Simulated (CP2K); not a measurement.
# PBE/DZVP-MOLOPT-SR-GTH (core potential) run of Si2H6 (disilane)

Aim: the energy change on altering one bond length of Si2H6 (disilane) at PBE/DZVP-MOLOPT-SR-GTH (core potential), from 2 runs. 

The results are computed with CP2K 2026.2.

2 further runs of the same task are left out: 1 that didn't finish, 1 set aside as unsound or not needed.

**1. The system as given**

Si2H6 has 8 atoms, charge 0, and is taken as a singlet. As SMILES, `[SiH3][SiH3]`. Geometry: relaxed at PBE0-D4/def2-TZVP.

Bond lengths: Si1–Si2 2.338 Å, Si1–H3 1.488 Å, Si1–H4 1.488 Å, Si1–H5 1.488 Å, Si2–H6 1.488 Å, Si2–H7 1.488 Å, Si2–H8 1.488 Å. Some angles: Si1–Si2–H6 110.3°, Si1–Si2–H7 110.3°, Si1–Si2–H8 110.3°, Si2–Si1–H3 110.3°, Si2–Si1–H4 110.3°, Si2–Si1–H5 110.3°, H6–Si2–H7 108.7°, H6–Si2–H8 108.7°, H7–Si2–H8 108.7°, H3–Si1–H4 108.7°.

**2. The energy at PBE/DZVP-MOLOPT-SR-GTH (core potential)**

The input, molecule.inp:

```
&GLOBAL
    PROJECT molecule
    RUN_TYPE ENERGY
    PRINT_LEVEL MEDIUM
&END GLOBAL
&FORCE_EVAL
    METHOD QUICKSTEP
    &DFT
        BASIS_SET_FILE_NAME BASIS_MOLOPT
        POTENTIAL_FILE_NAME GTH_POTENTIALS
        CHARGE 0
        MULTIPLICITY 1
        &QS
            METHOD GPW
            EPS_DEFAULT 1.0E-10
        &END QS
        &MGRID
            CUTOFF 400
            REL_CUTOFF 50
            NGRIDS 4
        &END MGRID
        &POISSON
            PERIODIC NONE
            POISSON_SOLVER MULTIPOLE
        &END POISSON
        &SCF
            SCF_GUESS ATOMIC
            EPS_SCF 1.0E-06
            MAX_SCF 100
            ADDED_MOS 10
            &DIAGONALIZATION
                ALGORITHM STANDARD
            &END DIAGONALIZATION
            &MIXING
                METHOD DIRECT_P_MIXING
                ALPHA 0.4
            &END MIXING
        &END SCF
        &XC
            &XC_FUNCTIONAL PBE
            &END XC_FUNCTIONAL
        &END XC
        &PRINT
            &MOMENTS
                PERIODIC F
                REFERENCE COM
                MAX_MOMENT 1
            &END MOMENTS
            &MO ON
                ENERGIES T
                OCCUPATION_NUMBERS T
                NDIGITS 6
                &EACH
                    QS_SCF 0
                &END EACH
                ADD_LAST NUMERIC
            &END MO
            &HIRSHFELD OFF
            &END HIRSHFELD
        &END PRINT
    &END DFT
    &SUBSYS
        &CELL
            ABC [angstrom] 9.4 10.3 10.6
            PERIODIC NONE
        &END CELL
        &COORD
            Si    -0.340500     0.490200    -1.004900
            Si     0.363500    -0.504400     0.991000
            H      0.833900     0.948200    -1.794900
            H     -1.112900    -0.483900    -1.821900
            H     -1.208000     1.664100    -0.717900
            H      1.139000     0.468600     1.806300
            H      1.228100    -1.680500     0.704000
            H     -0.811000    -0.959200     1.782600
        &END COORD
        &TOPOLOGY
            &CENTER_COORDINATES
            &END CENTER_COORDINATES
        &END TOPOLOGY
        &KIND Si
            BASIS_SET DZVP-MOLOPT-SR-GTH-q4
            POTENTIAL GTH-PBE-q4
        &END KIND
        &KIND H
            BASIS_SET DZVP-MOLOPT-SR-GTH-q1
            POTENTIAL GTH-PBE-q1
        &END KIND
    &END SUBSYS
&END FORCE_EVAL
```

Command:

```
$ OMP_NUM_THREADS=1 cp2k.psmp -i molecule.inp > molecule.out 2>&1
```

The log of the run:

```text
CP2K| version string:                                       CP2K version 2026.2
[...]
 GLOBAL| Method name                                                        CP2K
[...]
 GLOBAL| Run type                                                         ENERGY
[...]
 DFT| Spin restricted Kohn-Sham (RKS) calculation                            RKS
 DFT| Multiplicity                                                             1
[...]
 DFT| Charge                                                                   0
[...]
 FUNCTIONAL| PBE:
 QS| Method:                                                                 GPW
[...]
 QS| Density cutoff [a.u.]:                                                200.0
[...]
 QS| Relative density cutoff [a.u.]:                                        25.0
[...]
                             - Atoms:                                          8
[...]
                             - Spherical basis functions:                     56
[...]
 Number of electrons:                                                         14
[...]
     1 P_Mix/Diag. 0.40E+00    1.2     1.16954061       -10.4890304746 -1.05E+01
[...]
    12 DIIS/Diag.  0.99E-07    1.2     0.00000008       -11.3580092212 -2.77E-11
  *** SCF run converged in    12 steps ***
[...]
  Overlap energy of the core charge distribution:               0.00000005135041
  Self energy of the core charge distribution:                -28.97882860949839
  Core Hamiltonian energy:                                      7.26326560068201
  Hartree energy:                                              14.81803582523339
  Exchange-correlation energy:                                 -4.46048208898590
  Total energy:                                               -11.35800922121848
[...]
                     Mulliken Population Analysis
 #  Atom  Element  Kind  Atomic population                           Net charge
       1     Si       1          4.179787                             -0.179787
       2     Si       1          4.179768                             -0.179768
       3     H        2          0.940124                              0.059876
       4     H        2          0.940110                              0.059890
       5     H        2          0.939982                              0.060018
       6     H        2          0.940122                              0.059878
       7     H        2          0.939969                              0.060031
       8     H        2          0.940139                              0.059861
 # Total charge                             14.000000                  0.000000
[...]
  Dipole moment [Debye]
    X= -0.4713824E-04 Y=  0.4973377E-04 Z=  0.5981016E-04  Total=      0.0000910
 ENERGY| Total FORCE_EVAL ( QS ) energy [hartree]            -11.358009221218481
[...]
```

Run time: 16 s. Hardware: 1 thread of Arm Neoverse V1, shared host; peak memory 0.79 GiB.

**3. The distorted shape, same level**

The input, run.inp:

```
&FORCE_EVAL
  METHOD QS
  &DFT
    BASIS_SET_FILE_NAME BASIS_MOLOPT
    POTENTIAL_FILE_NAME GTH_POTENTIALS
    # Quickstep
    &QS
      METHOD GPW
      EPS_DEFAULT 1.0E-10
    &END QS
    # real-space grids
    &MGRID
      CUTOFF 400
      REL_CUTOFF 50
      NGRIDS 4
    &END MGRID
    # isolated system
    &POISSON
      PERIODIC NONE
      POISSON_SOLVER MULTIPOLE
    &END POISSON
    # SCF settings
    &SCF
      SCF_GUESS ATOMIC
      EPS_SCF 1.0E-06
      MAX_SCF 40
      &OT
        MINIMIZER DIIS
        PRECONDITIONER FULL_ALL
      &END OT
      &OUTER_SCF
        EPS_SCF 1.0E-06
        MAX_SCF 10
      &END OUTER_SCF
    &END SCF
    # exchange and correlation
    &XC
      &XC_FUNCTIONAL PBE
      &END XC_FUNCTIONAL
    &END XC
    # extra output
    &PRINT
      &MOMENTS
        PERIODIC F
        REFERENCE COM
        MAX_MOMENT 1
      &END MOMENTS
      &MO_CUBES
        NLUMO 3
        NHOMO -1
        WRITE_CUBE F
      &END MO_CUBES
      &HIRSHFELD OFF
      &END HIRSHFELD
    &END PRINT
  &END DFT
  # atoms, cell and kinds
  &SUBSYS
    # box in angstrom
    &CELL
      ABC 9.7 10.7 10.6
      PERIODIC NONE
    &END CELL
    &COORD
      UNIT bohr
      Si    -0.1516354     0.2608181    -2.0616969
      Si     1.1787318    -1.6187035     1.7100075
      H      2.0676590     1.1263127    -3.5545805
      H     -1.6112599    -1.5799641    -3.6056031
      H     -2.2827892     3.1446932    -1.3566344
      H      2.6442144     0.2200000     3.2507012
      H      2.8125890    -3.8412104     1.1676561
      H     -1.0407515    -2.4781509     3.2059147
    &END COORD
    &TOPOLOGY
      &CENTER_COORDINATES
      &END CENTER_COORDINATES
    &END TOPOLOGY
    &KIND Si
      BASIS_SET DZVP-MOLOPT-SR-GTH-q4
      POTENTIAL GTH-PBE-q4
    &END KIND
    &KIND H
      BASIS_SET DZVP-MOLOPT-SR-GTH-q1
      POTENTIAL GTH-PBE-q1
    &END KIND
  &END SUBSYS
&END FORCE_EVAL

&GLOBAL
  PROJECT run
  RUN_TYPE ENERGY
  PRINT_LEVEL MEDIUM
&END GLOBAL
```

Command:

```
$ OMP_NUM_THREADS=1 cp2k.psmp -i run.inp > run.out 2>&1
```

The log of the run, cut to the lines that bear on the results:

```text
CP2K| version string:                                       CP2K version 2026.2
[...]
 GLOBAL| Method name                                                        CP2K
[...]
 GLOBAL| Run type                                                         ENERGY
[...]
 DFT| Spin restricted Kohn-Sham (RKS) calculation                            RKS
 DFT| Multiplicity                                                             1
[...]
 DFT| Charge                                                                   0
[...]
 FUNCTIONAL| PBE:
 QS| Method:                                                                 GPW
[...]
 QS| Density cutoff [a.u.]:                                                200.0
[...]
 QS| Relative density cutoff [a.u.]:                                        25.0
[...]
                             - Atoms:                                          8
[...]
                             - Spherical basis functions:                     56
[...]
 Number of electrons:                                                         14
[...]
     1 OT DIIS     0.15E+00    1.2     0.14512522       -10.7182759606 -1.07E+01
[...]
    17 OT DIIS     0.15E+00    1.3     0.00000026       -11.3191839473 -1.88E-11
  *** SCF run converged in    17 steps ***
[...]
  Overlap energy of the core charge distribution:               0.00000004279178
  Self energy of the core charge distribution:                -28.97882860949839
  Core Hamiltonian energy:                                      7.12424300370178
  Hartree energy:                                              14.92958788380281
  Exchange-correlation energy:                                 -4.39418626805005
  Total energy:                                               -11.31918394725207
[...]
                     Mulliken Population Analysis
 #  Atom  Element  Kind  Atomic population                           Net charge
       1     Si       1          4.298477                             -0.298477
       2     Si       1          4.163203                             -0.163203
       3     H        2          0.931584                              0.068416
       4     H        2          0.931595                              0.068405
[...]
  Dipole moment [Debye]
    X=  0.5087114E-01 Y= -0.6918826E-01 Z=  0.7310211E-01  Total=      0.1127777
[...]
 HOMO - LUMO gap [eV] :    6.113277
 ENERGY| Total FORCE_EVAL ( QS ) energy [hartree]            -11.319183947252071
[...]
```

Wall time 24 s (1 thread of Arm Neoverse V1, shared host); peak memory 0.84 GiB.

**4. What came out**

At PBE/DZVP-MOLOPT-SR-GTH (core potential):

```
                                                          quantity         value
                                         first shape: total energy  -11.35801 Eh
                                        first shape: dipole moment        0.00 D
                                          first shape: HOMO energy      -7.19 eV
                                          first shape: LUMO energy      -0.13 eV
                                        first shape: HOMO–LUMO gap       7.06 eV
                                     distorted shape: total energy  -11.31918 Eh
                                    distorted shape: dipole moment        0.11 D
                                      distorted shape: HOMO energy      -7.02 eV
                                      distorted shape: LUMO energy      -0.91 eV
                                    distorted shape: HOMO–LUMO gap       6.11 eV
energy change with the Si1–H5 bond stretched from 1.488 to 1.934 Å      1.056 eV
```

With the Si1–H5 bond stretched from 1.488 to 1.934 Å the energy rises by 1.06 eV (102 kJ/mol). The first shape isn't relaxed at this level, so the change isn't measured from a minimum.
